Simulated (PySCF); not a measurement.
PySCF input:

```python
from pyscf import gto, scf, dft

mol = gto.M(
    atom='''
    N     0.00264570    0.14563947    0.02144324
    H    -0.80461872   -0.49692176   -0.06396564
    H     0.78609879   -0.52255452   -0.08613707
    ''',
    basis='def2-tzvpd',
    charge=-1,
    spin=0,
    verbose=4,
)

mf = dft.RKS(mol, xc='mn15').density_fit(auxbasis='def2-universal-jkfit')
mf.grids.level = 4
mf.conv_tol = 1e-9
mf.max_cycle = 100
mf.max_memory = 1500
mf.kernel()
if not mf.converged:
    mf = mf.newton()
    mf.kernel(mf.make_rdm1())
mf.analyze()
```

### Question
What final total energy does it print?

### Answer
-55.85041 Eh (MN15/def2-TZVPD).
